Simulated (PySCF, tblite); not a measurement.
# C₄H₆O: bond homolysis, part 3 of 4

tblite 0.8.0 and PySCF 2.14.0. Atoms count from 0. Earlier steps stand in the parts before.

### 21 Geometry optimisation at PBE0-D3(BJ)/def2-SVP

This step treats CH3O radical, labelled `[CH2]O` (the label fixes atoms and charge, not where charge and spin sit).

What the job is given:

```
{"job": {"xc": "PBE0", "basis": "def2-SVP", "d3": "d3bj", "grid": 1, "kind": "geom"}, "charge": 0, "multiplicity": 2}
C     -1.487414    -0.489479     0.379193
O     -2.222255     0.081514    -0.619430
H     -1.134720     0.111296     1.196490
H     -1.645505    -1.542788     0.488623
H     -2.091546     1.035167    -0.622028
```

Standard output:

```text
step   0  E = -114.84240169  max force = 0.020169
step   1  E = -114.83588377  max force = 0.025414
step   2  E = -114.84211260  max force = 0.008490
step   3  E = -114.84281537  max force = 0.006080
step   4  E = -114.84308387  max force = 0.004846
step   5  E = -114.84314272  max force = 0.001186
step   6  E = -114.84315898  max force = 0.000904
step   7  E = -114.84316024  max force = 0.000480
step   8  E = -114.84315979  max force = 0.000318
optimisation converged
```

Wall time 4.1 s (1 thread of Arm Neoverse V2, shared host).

The steps of the relaxation: (the energy doesn't fall at every step)

| step | energy from step 0 (eV) | largest force component (eV/Å) |
| --- | --- | --- |
| 0 | 0.0000 | 1.0371 |
| 1 | 0.1774 | 1.3068 |
| 2 | 0.0079 | 0.4366 |
| 3 | -0.0113 | 0.3126 |
| 4 | -0.0186 | 0.2492 |
| 5 | -0.0202 | 0.0610 |
| 6 | -0.0206 | 0.0465 |
| 7 | -0.0206 | 0.0247 |
| 8 | -0.0206 | 0.0164 |

Close pairs (by a distance rule), those that changed most:

| bond | before (Å) | after (Å) | change (Å) |
| --- | --- | --- | --- |
| C0–H2 | 1.074 | 1.096 | +0.022 |
| C0–H3 | 1.071 | 1.092 | +0.021 |
| C0–O1 | 1.365 | 1.352 | -0.013 |
| O1–H4 | 0.963 | 0.962 | -0.000 |

Final coordinates:

```
C    -1.44165   -0.50233    0.25196
O    -2.39169    0.17703   -0.42996
H    -0.93158   -0.01567    1.09096
H    -1.58599   -1.58453    0.25378
H    -2.23042    1.12179   -0.34213
```

| at the end point | value |
| --- | --- |
| point group (found at 0.08 Å tolerance) | C1 |
| rotational constants (GHz, main isotopes) | 191.0, 30.323, 26.445 |
| dipole moment (D) | 1.55 |
| ⟨S²⟩ | 0.754 |

### 22 Single point (C3H3 radical): M06-2X/def2-TZVP

Geometry: PBE0-D3(BJ)/def2-SVP.

What the job is given:

```
{"job": {"kind": "sp", "xc": "M06-2X", "basis": "def2-TZVP", "grid": 3}, "charge": 0, "multiplicity": 2}
C      2.233411     0.639205     0.610883
C      1.229839     0.006348    -0.074908
C      0.327346    -0.562530    -0.691056
H      2.863633     0.089067     1.314555
H      2.422621     1.706314     0.467934
H     -0.458037    -1.059101    -1.229915
```

Standard output:

```text
coarse grid: 22960 points
cycle   1  E = -115.9678095278  dE =  3.281e-01  |g| = 1.609e-01  |ddm| = 1.593e+00
cycle   2  E = -115.9790304904  dE = -1.122e-02  |g| = 1.006e-01  |ddm| = 2.512e-01
cycle   3  E = -115.9845734347  dE = -5.543e-03  |g| = 3.425e-02  |ddm| = 1.049e-01
cycle   4  E = -115.9854003563  dE = -8.269e-04  |g| = 1.109e-02  |ddm| = 3.944e-02
cycle   5  E = -115.9855757105  dE = -1.754e-04  |g| = 5.488e-03  |ddm| = 2.102e-02
cycle   6  E = -115.9856432620  dE = -6.755e-05  |g| = 1.618e-03  |ddm| = 1.771e-02
cycle   7  E = -115.9856523917  dE = -9.130e-06  |g| = 4.453e-04  |ddm| = 7.546e-03
final grid: 71784 points
cycle   8  E = -115.9861579593  dE = -4.707e-06  |g| = 5.456e-04  |ddm| = 1.241e-02
cycle   9  E = -115.9861582050  dE = -2.457e-07  |g| = 3.022e-04  |ddm| = 1.121e-03
cycle  10  E = -115.9861582644  dE = -5.938e-08  |g| = 1.768e-04  |ddm| = 3.880e-04
cycle  11  E = -115.9861582922  dE = -2.780e-08  |g| = 1.063e-04  |ddm| = 2.587e-04
cycle  12  E = -115.9861583035  dE = -1.137e-08  |g| = 3.498e-05  |ddm| = 1.436e-04
cycle  13  E = -115.9861583071  dE = -3.511e-09  |g| = 2.001e-05  |ddm| = 1.186e-04
converged SCF energy = -115.9861583071
```

Wall time 6.6 s (1 thread of Arm Neoverse V2, shared host).

### 23 Single point (CH3O radical): M06-2X/def2-TZVP

Geometry: PBE0-D3(BJ)/def2-SVP.

What the job is given:

```
{"job": {"kind": "sp", "xc": "M06-2X", "basis": "def2-TZVP", "grid": 3}, "charge": 0, "multiplicity": 2}
C     -1.441646    -0.502330     0.251961
O     -2.391686     0.177034    -0.429959
H     -0.931577    -0.015669     1.090964
H     -1.585991    -1.584526     0.253782
H     -2.230421     1.121787    -0.342134
```

Standard output:

```text
coarse grid: 17776 points
cycle   1  E = -115.0133054529  dE =  1.294e-01  |g| = 3.243e-01  |ddm| = 1.080e+00
cycle   2  E = -115.0051186869  dE =  8.187e-03  |g| = 3.798e-01  |ddm| = 3.577e-01
cycle   3  E = -115.0529654230  dE = -4.785e-02  |g| = 3.188e-02  |ddm| = 1.860e-01
cycle   4  E = -115.0534555677  dE = -4.901e-04  |g| = 8.229e-03  |ddm| = 2.305e-02
cycle   5  E = -115.0535288789  dE = -7.331e-05  |g| = 3.649e-03  |ddm| = 1.091e-02
cycle   6  E = -115.0535428676  dE = -1.399e-05  |g| = 1.557e-03  |ddm| = 5.143e-03
cycle   7  E = -115.0535462657  dE = -3.398e-06  |g| = 5.040e-04  |ddm| = 2.818e-03
final grid: 57624 points
cycle   8  E = -115.0537394491  dE = -3.697e-06  |g| = 5.047e-04  |ddm| = 2.886e-03
cycle   9  E = -115.0537396931  dE = -2.440e-07  |g| = 2.066e-04  |ddm| = 5.264e-04
cycle  10  E = -115.0537397416  dE = -4.846e-08  |g| = 1.169e-04  |ddm| = 2.811e-04
cycle  11  E = -115.0537397563  dE = -1.473e-08  |g| = 4.860e-05  |ddm| = 1.409e-04
cycle  12  E = -115.0537397589  dE = -2.577e-09  |g| = 2.302e-05  |ddm| = 6.983e-05
converged SCF energy = -115.0537397589
```

It took 3.1 s on 1 thread of Arm Neoverse V2, shared host.

### 24 Geometry optimisation with GFN2-xTB

This step treats C₄H₅O radical, labelled `[CH]=C=CCO` (the label fixes atoms and charge, not where charge and spin sit).

What the job is given:

```
{"job": {"kind": "relax", "xc": "GFN2-xTB", "basis": "xTB"}, "charge": 0, "multiplicity": 2}
C      2.195200     0.591400     0.563700
C      1.086300     0.059300     0.054600
C      0.022200    -0.505800    -0.391400
C     -1.333800    -0.449400     0.279100
O     -2.334700     0.100000    -0.491500
H      2.427800     1.637100     0.342100
H      0.033700    -0.995900    -1.380700
H     -1.214500     0.056400     1.280500
H     -1.650000    -1.502200     0.508600
H     -2.060200     0.995500    -0.719700
```

Standard output:

```text
step      E/eV     max force
  0    -408.06816    7.358
  1    -407.98570   12.282
  2    -408.50714    2.700
  3    -408.58010    1.419
  4    -408.65771    1.111
  5    -408.73178    1.621
  6    -408.81807    1.272
  7    -408.86072    0.758
  8    -408.89611    0.671
  9    -408.91782    0.496
 10    -408.93241    0.660
 11    -408.94701    0.607
 12    -408.96498    0.464
 13    -408.97489    0.218
 14    -408.97874    0.230
 15    -408.98422    0.229
 16    -408.98754    0.230
 17    -408.98969    0.129
 18    -408.99067    0.097
 19    -408.99160    0.129
 20    -408.99249    0.153
 21    -408.99308    0.092
 22    -408.99344    0.061
 23    -408.99377    0.062
 24    -408.99413    0.103
 25    -408.99439    0.083
 26    -408.99451    0.028
 27    -408.99456    0.022
 28    -408.99461    0.045
 29    -408.99469    0.060
 30    -408.99476    0.048
 31    -408.99483    0.029
 32    -408.99488    0.026
 33    -408.99494    0.041
 34    -408.99500    0.044
 35    -408.99507    0.025
 36    -408.99515    0.036
 37    -408.99526    0.052
 38    -408.99545    0.091
 39    -408.99568    0.100
 40    -408.99587    0.066
 41    -408.99600    0.033
 42    -408.99610    0.032
 43    -408.99624    0.069
 44    -408.99639    0.078
 45    -408.99652    0.050
 46    -408.99661    0.027
 47    -408.99669    0.032
 48    -408.99680    0.061
 49    -408.99697    0.072
 50    -408.99719    0.058
 51    -408.99745    0.048
 52    -408.99778    0.048
 53    -408.99819    0.102
 54    -408.99868    0.120
 55    -408.99928    0.110
 56    -409.00001    0.087
 57    -409.00108    0.098
 58    -409.00105    0.220
 59    -409.00352    0.343
 60    -409.00459    0.070
 61    -409.00366    0.247
 62    -409.00562    0.054
 63    -409.00590    0.029
 64    -409.00610    0.053
 65    -409.00621    0.024
 66    -409.00623    0.026
 67    -409.00625    0.012
 68    -409.00627    0.014
 69    -409.00629    0.016
 70    -409.00631    0.010
```

The steps of the relaxation: (not every step is listed) (the energy doesn't fall at every step)

| step | energy from step 0 (eV) | largest force (eV/Å) |
| --- | --- | --- |
| 0 | 0.0000 | 7.3577 |
| 1 | 0.0825 | 12.2818 |
| 2 | -0.4390 | 2.7000 |
| 3 | -0.5119 | 1.4190 |
| 4 | -0.5896 | 1.1113 |
| 5 | -0.6636 | 1.6207 |
| 6 | -0.7499 | 1.2722 |
| 7 | -0.7926 | 0.7578 |
| 8 | -0.8280 | 0.6713 |
| 13 | -0.9067 | 0.2177 |
| 18 | -0.9225 | 0.0970 |
| 23 | -0.9256 | 0.0615 |
| 28 | -0.9265 | 0.0455 |
| 33 | -0.9268 | 0.0412 |
| 38 | -0.9273 | 0.0914 |
| 43 | -0.9281 | 0.0691 |
| 48 | -0.9286 | 0.0610 |
| 53 | -0.9300 | 0.1019 |
| 58 | -0.9329 | 0.2200 |
| 63 | -0.9377 | 0.0293 |
| 65 | -0.9381 | 0.0236 |
| 66 | -0.9381 | 0.0255 |
| 67 | -0.9381 | 0.0124 |
| 68 | -0.9381 | 0.0139 |
| 69 | -0.9381 | 0.0159 |
| 70 | -0.9382 | 0.0098 |

Close pairs (by a distance rule), those that changed most:

| bond | before (Å) | after (Å) | change (Å) |
| --- | --- | --- | --- |
| C0–C1 | 1.331 | 1.217 | -0.114 |
| C1–C2 | 1.285 | 1.359 | +0.074 |
| C0–H5 | 1.094 | 1.048 | -0.046 |
| C3–O4 | 1.377 | 1.412 | +0.034 |
| C3–H7 | 1.128 | 1.101 | -0.027 |
| C2–H6 | 1.104 | 1.079 | -0.025 |
| C2–C3 | 1.514 | 1.490 | -0.024 |
| C3–H8 | 1.123 | 1.100 | -0.023 |

The end geometry stands in the next job.

### 25 Vibrational analysis with GFN2-xTB

What the job is given:

```
{"job": {"kind": "ir", "xc": "GFN2-xTB", "basis": "xTB"}, "charge": 0, "multiplicity": 2}
C      2.109790     0.739362     0.418285
C      1.090369     0.236828    -0.017902
C     -0.058522    -0.311476    -0.493510
C     -1.304577    -0.403488     0.318685
O     -2.476802    -0.241199    -0.450992
H      2.997483     1.162217     0.781508
H     -0.087169    -0.709110    -1.496297
H     -1.272330     0.321006     1.147132
H     -1.398509    -1.406947     0.758811
H     -2.427878     0.599276    -0.920365
```

Standard output:

```text
mode    cm-1     km/mol
  1      42.3      3.68
  2     158.9      2.02
  3     314.4     62.49
  4     322.7     60.55
  5     372.3     25.65
  6     463.4     18.78
  7     481.8     35.01
  8     568.8      9.70
  9     641.7     20.45
 10     885.5     44.57
 11    1030.3     18.73
 12    1070.8     80.61
 13    1123.6     12.23
 14    1134.2      0.35
 15    1271.8     14.31
 16    1313.2     78.47
 17    1357.1     10.08
 18    1444.0      4.05
 19    2111.7      1.52
 20    2851.9     46.65
 21    2883.3     25.14
 22    3080.7     16.96
 23    3396.4      7.34
 24    3541.5      9.18
ZPE 190.580  H(298)-E 209.998  G(298)-E 112.577 kJ/mol  S 326.75 J/(mol K)
```

Which atoms move in the most intense modes:

| cm⁻¹ | km/mol | atoms |
| --- | --- | --- |
| 314 | 62.5 | H9 48 %, C1 32 %, C0 10 % |
| 323 | 60.5 | H9 36 %, C1 34 %, C0 14 % |
| 372 | 25.6 | O4 29 %, C1 18 %, C3 15 %, H6 14 % |
| 482 | 35.0 | H5 77 %, H6 14 % |
| 886 | 44.6 | H8 29 %, C3 26 %, H7 16 %, C2 10 % |
| 1071 | 80.6 | C3 45 %, O4 31 % |
| 1313 | 78.5 | H8 39 %, H9 37 % |
| 2852 | 46.6 | H7 70 %, H8 21 % |

### 26 Geometry optimisation at PBE0-D3(BJ)/def2-SVP

This step treats C4H5O radical, labelled `[CH]=C=CCO` (the label fixes atoms and charge, not where charge and spin sit).

Settings changed since step 25:

```diff
@@ -1,2 +1,2 @@
-{"job": {"kind": "ir", "xc": "GFN2-xTB", "basis": "xTB"}, "charge": 0, "multiplicity": 2}
+{"job": {"xc": "PBE0", "basis": "def2-SVP", "d3": "d3bj", "grid": 1, "kind": "geom"}, "charge": 0, "multiplicity": 2}
 C      2.109790     0.739362     0.418285
```

Standard output:

```text
step   0  E = -230.09360996  max force = 0.018180
step   1  E = -230.09534958  max force = 0.003554
step   2  E = -230.09522588  max force = 0.004255
step   3  E = -230.09541140  max force = 0.000521
step   4  E = -230.09541808  max force = 0.000461
step   5  E = -230.09542538  max force = 0.000071
optimisation converged
```

Run time: 21 s. Hardware: 1 thread of Arm Neoverse V2, shared host.

Relaxation path: (the energy doesn't fall at every step)

| step | energy from step 0 (eV) | largest force component (eV/Å) |
| --- | --- | --- |
| 0 | 0.0000 | 0.9349 |
| 1 | -0.0473 | 0.1828 |
| 2 | -0.0440 | 0.2188 |
| 3 | -0.0490 | 0.0268 |
| 4 | -0.0492 | 0.0237 |
| 5 | -0.0494 | 0.0037 |

Close pairs (by a distance rule), those that changed most:

| bond | before (Å) | after (Å) | change (Å) |
| --- | --- | --- | --- |
| C0–H5 | 1.048 | 1.074 | +0.026 |
| C2–H6 | 1.079 | 1.096 | +0.017 |
| C1–C2 | 1.359 | 1.374 | +0.015 |
| C0–C1 | 1.217 | 1.231 | +0.014 |
| C3–O4 | 1.412 | 1.401 | -0.011 |
| C2–C3 | 1.490 | 1.497 | +0.007 |
| C3–H7 | 1.101 | 1.108 | +0.007 |
| C3–H8 | 1.100 | 1.106 | +0.006 |

The final coordinates are the input of the step that follows.

| at the end point | value |
| --- | --- |
| point group (found at 0.08 Å tolerance) | C1 |
| rotational constants (GHz, main isotopes) | 26.412, 2.301, 2.256 |
| dipole moment (D) | 1.32 |
| ⟨S²⟩ | 0.778 |

### 27 Single point (C₄H₅O radical, [CH]=C=CCO): M06-2X/def2-TZVP

Geometry: PBE0-D3(BJ)/def2-SVP.

What the job is given:

```
{"job": {"kind": "sp", "xc": "M06-2X", "basis": "def2-TZVP", "grid": 3}, "charge": 0, "multiplicity": 2}
C      2.125783     0.741887     0.397079
C      1.091697     0.237052    -0.040999
C     -0.076335    -0.317149    -0.507092
C     -1.327842    -0.418485     0.307958
O     -2.481896    -0.175965    -0.448704
H      3.032132     1.177941     0.773839
H     -0.100858    -0.761141    -1.509084
H     -1.249555     0.241820     1.193926
H     -1.431415    -1.448375     0.696584
H     -2.406451     0.709996    -0.819590
```

Standard output:

```text
coarse grid: 38264 points
cycle   1  E = -230.4489058187  dE =  7.563e-01  |g| = 4.064e-01  |ddm| = 2.000e+00
cycle   2  E = -230.4430225711  dE =  5.883e-03  |g| = 4.641e-01  |ddm| = 1.105e+00
cycle   3  E = -230.5167045168  dE = -7.368e-02  |g| = 4.583e-02  |ddm| = 6.003e-01
cycle   4  E = -230.5176617614  dE = -9.572e-04  |g| = 2.856e-02  |ddm| = 8.846e-02
cycle   5  E = -230.5181110911  dE = -4.493e-04  |g| = 1.394e-02  |ddm| = 3.005e-02
cycle   6  E = -230.5182667557  dE = -1.557e-04  |g| = 4.779e-03  |ddm| = 2.178e-02
cycle   7  E = -230.5183097763  dE = -4.302e-05  |g| = 2.251e-03  |ddm| = 1.527e-02
cycle   8  E = -230.5183188216  dE = -9.045e-06  |g| = 9.049e-04  |ddm| = 7.779e-03
final grid: 119600 points
cycle   9  E = -230.5189820956  dE = -7.970e-06  |g| = 1.039e-03  |ddm| = 1.629e-02
cycle  10  E = -230.5189824681  dE = -3.725e-07  |g| = 8.842e-04  |ddm| = 1.995e-03
cycle  11  E = -230.5189828592  dE = -3.911e-07  |g| = 1.807e-04  |ddm| = 8.467e-04
cycle  12  E = -230.5189829227  dE = -6.356e-08  |g| = 9.431e-05  |ddm| = 4.968e-04
cycle  13  E = -230.5189829416  dE = -1.889e-08  |g| = 5.519e-05  |ddm| = 2.822e-04
cycle  14  E = -230.5189829491  dE = -7.469e-09  |g| = 3.979e-05  |ddm| = 2.179e-04
converged SCF energy = -230.5189829491
```

It took 25 s on 1 thread of Arm Neoverse V2, shared host.

### 28 Relaxing the molecule with GFN2-xTB

This step treats C4H5O radical, labelled `C=C=[C]CO` (the label fixes atoms and charge, not where charge and spin sit).

What the job is given:

```
{"job": {"kind": "relax", "xc": "GFN2-xTB", "basis": "xTB"}, "charge": 0, "multiplicity": 2}
C      2.195200     0.591400     0.563700
C      1.086300     0.059300     0.054600
C      0.022200    -0.505800    -0.391400
C     -1.333800    -0.449400     0.279100
O     -2.334700     0.100000    -0.491500
H      2.851000     0.027900     1.200800
H      2.439300     1.644700     0.339900
H     -1.214500     0.056400     1.280500
H     -1.650000    -1.502200     0.508600
H     -2.060200     0.995500    -0.719700
```

Standard output:

```text
step      E/eV     max force
  0    -408.37746    3.280
  1    -408.48593    3.473
  2    -408.58415    0.949
  3    -408.62046    0.792
  4    -408.64776    0.403
  5    -408.66465    0.503
  6    -408.69403    0.643
  7    -408.71701    0.659
  8    -408.74627    0.627
  9    -408.78914    0.669
 10    -408.84152    0.708
 11    -408.89462    0.688
 12    -408.93445    0.469
 13    -408.96692    0.426
 14    -408.99834    0.419
 15    -409.02742    0.381
 16    -409.04251    0.562
 17    -409.05506    0.359
 18    -409.06544    0.320
 19    -409.07376    0.215
 20    -409.07791    0.178
 21    -409.08427    0.164
 22    -409.08773    0.151
 23    -409.08957    0.119
 24    -409.09070    0.093
 25    -409.09168    0.090
 26    -409.09256    0.107
 27    -409.09331    0.089
 28    -409.09385    0.069
 29    -409.09425    0.056
 30    -409.09460    0.061
 31    -409.09494    0.060
 32    -409.09523    0.048
 33    -409.09546    0.044
 34    -409.09564    0.038
 35    -409.09580    0.039
 36    -409.09593    0.032
 37    -409.09605    0.031
 38    -409.09619    0.044
 39    -409.09637    0.048
 40    -409.09659    0.044
 41    -409.09679    0.036
 42    -409.09694    0.030
 43    -409.09704    0.031
 44    -409.09713    0.027
 45    -409.09721    0.022
 46    -409.09729    0.024
 47    -409.09735    0.022
 48    -409.09740    0.025
 49    -409.09748    0.025
 50    -409.09759    0.030
 51    -409.09776    0.038
 52    -409.09789    0.029
 53    -409.09795    0.019
 54    -409.09798    0.014
 55    -409.09799    0.014
 56    -409.09802    0.020
 57    -409.09807    0.027
 58    -409.09816    0.028
 59    -409.09824    0.027
 60    -409.09830    0.022
 61    -409.09834    0.016
 62    -409.09838    0.019
 63    -409.09843    0.021
 64    -409.09848    0.015
 65    -409.09850    0.012
 66    -409.09851    0.011
 67    -409.09853    0.009
```

Along the way: (not every step is listed)

| step | energy from step 0 (eV) | largest force (eV/Å) |
| --- | --- | --- |
| 0 | 0.0000 | 3.2803 |
| 1 | -0.1085 | 3.4730 |
| 2 | -0.2067 | 0.9493 |
| 3 | -0.2430 | 0.7924 |
| 4 | -0.2703 | 0.4028 |
| 5 | -0.2872 | 0.5034 |
| 6 | -0.3166 | 0.6429 |
| 7 | -0.3396 | 0.6595 |
| 8 | -0.3688 | 0.6272 |
| 13 | -0.5895 | 0.4265 |
| 18 | -0.6880 | 0.3202 |
| 23 | -0.7121 | 0.1186 |
| 28 | -0.7164 | 0.0690 |
| 33 | -0.7180 | 0.0445 |
| 38 | -0.7187 | 0.0440 |
| 43 | -0.7196 | 0.0312 |
| 48 | -0.7199 | 0.0254 |
| 53 | -0.7205 | 0.0188 |
| 58 | -0.7207 | 0.0275 |
| 62 | -0.7209 | 0.0193 |
| 63 | -0.7210 | 0.0206 |
| 64 | -0.7210 | 0.0153 |
| 65 | -0.7210 | 0.0123 |
| 66 | -0.7210 | 0.0110 |
| 67 | -0.7211 | 0.0093 |

Close pairs (by a distance rule), those that changed most:

| bond | before (Å) | after (Å) | change (Å) |
| --- | --- | --- | --- |
| C2–C3 | 1.514 | 1.446 | -0.067 |
| C1–C2 | 1.285 | 1.224 | -0.061 |
| C3–O4 | 1.377 | 1.413 | +0.036 |
| C0–H6 | 1.104 | 1.075 | -0.029 |
| C3–H8 | 1.123 | 1.097 | -0.026 |
| C3–H7 | 1.128 | 1.106 | -0.022 |
| C0–C1 | 1.331 | 1.350 | +0.019 |
| C0–H5 | 1.074 | 1.075 | +0.001 |

The final coordinates are the input of the step that follows.

### 29 Harmonic vibrations with GFN2-xTB

What the job is given:

```
{"job": {"kind": "ir", "xc": "GFN2-xTB", "basis": "xTB"}, "charge": 0, "multiplicity": 2}
C      2.369521     0.625201     0.444147
C      1.077927     0.234043     0.415429
C     -0.080387    -0.160378     0.415912
C     -1.480225    -0.519010     0.355066
O     -2.179959     0.103519    -0.703488
H      3.102084     0.060734     0.991800
H      2.686807     1.504889    -0.085657
H     -1.956143    -0.272281     1.322960
H     -1.588669    -1.597903     0.192016
H     -1.950353     1.039067    -0.723526
```

Standard output:

```text
mode    cm-1     km/mol
  1      78.6      0.30
  2     123.8      0.26
  3     167.3      8.68
  4     275.7     11.16
  5     295.8    130.98
  6     337.5      6.90
  7     498.3      9.26
  8     645.2     39.52
  9     807.9     14.44
 10     915.0     11.44
 11     953.3      1.51
 12    1043.8    125.21
 13    1136.2     16.42
 14    1261.2     24.74
 15    1287.9     32.71
 16    1334.5     52.60
 17    1414.3      3.40
 18    1425.1      8.19
 19    2194.7      1.89
 20    2780.2     56.55
 21    2921.5     18.36
 22    3107.5      7.65
 23    3134.1     17.36
 24    3550.9      9.08
ZPE 189.550  H(298)-E 209.881  G(298)-E 109.979 kJ/mol  S 335.07 J/(mol K)
```

The strongest bands and the atoms that carry them (share of the mass-weighted mode):

| cm⁻¹ | km/mol | atoms |
| --- | --- | --- |
| 296 | 131.0 | H9 67 % |
| 645 | 39.5 | H6 39 %, H5 38 %, C0 22 % |
| 1044 | 125.2 | C3 45 %, O4 41 % |
| 1261 | 24.7 | H7 58 %, H9 25 % |
| 1288 | 32.7 | H8 20 %, H6 16 %, H5 15 %, C2 14 % |
| 1334 | 52.6 | H8 22 %, C3 19 %, H9 17 %, H5 14 % |
| 2780 | 56.5 | H7 92 % |
| 2922 | 18.4 | H8 93 % |

### 30 Relaxing the molecule at PBE0-D3(BJ)/def2-SVP

This step treats C4H5O radical, labelled `C=C=[C]CO` (the label fixes atoms and charge, not where charge and spin sit).

Settings changed since step 29:

```diff
@@ -1,2 +1,2 @@
-{"job": {"kind": "ir", "xc": "GFN2-xTB", "basis": "xTB"}, "charge": 0, "multiplicity": 2}
+{"job": {"xc": "PBE0", "basis": "def2-SVP", "d3": "d3bj", "grid": 1, "kind": "geom"}, "charge": 0, "multiplicity": 2}
 C      2.369521     0.625201     0.444147
```

Standard output:

```text
step   0  E = -230.09657896  max force = 0.013652
step   1  E = -230.09826942  max force = 0.003749
step   2  E = -230.09818422  max force = 0.005263
step   3  E = -230.09822363  max force = 0.004687
step   4  E = -230.09832906  max force = 0.000384
step   5  E = -230.09834990  max force = 0.000292
step   6  E = -230.09835750  max force = 0.000478
step   7  E = -230.09835849  max force = 0.000304
optimisation converged
```

Run time: 27 s. Hardware: 1 thread of Arm Neoverse V2, shared host.

Step by step: (the energy doesn't fall at every step)

| step | energy from step 0 (eV) | largest force component (eV/Å) |
| --- | --- | --- |
| 0 | 0.0000 | 0.7020 |
| 1 | -0.0460 | 0.1928 |
| 2 | -0.0437 | 0.2706 |
| 3 | -0.0448 | 0.2410 |
| 4 | -0.0476 | 0.0197 |
| 5 | -0.0482 | 0.0150 |
| 6 | -0.0484 | 0.0246 |
| 7 | -0.0484 | 0.0156 |

Close pairs (by a distance rule), those that changed most:

| bond | before (Å) | after (Å) | change (Å) |
| --- | --- | --- | --- |
| C0–C1 | 1.350 | 1.370 | +0.020 |
| C0–H6 | 1.075 | 1.093 | +0.018 |
| C0–H5 | 1.075 | 1.093 | +0.018 |
| C2–C3 | 1.446 | 1.460 | +0.014 |
| C3–O4 | 1.413 | 1.400 | -0.013 |
| C1–C2 | 1.224 | 1.234 | +0.010 |
| C3–H8 | 1.097 | 1.104 | +0.007 |
| C3–H7 | 1.106 | 1.111 | +0.005 |

The next job starts from the end point, and lists it.

| at the end point | value |
| --- | --- |
| point group (found at 0.08 Å tolerance) | C1 |
| rotational constants (GHz, main isotopes) | 26.564, 2.187, 2.056 |
| dipole moment (D) | 1.39 |
| ⟨S²⟩ | 0.777 |

(Part 3 of 4 ends here.)
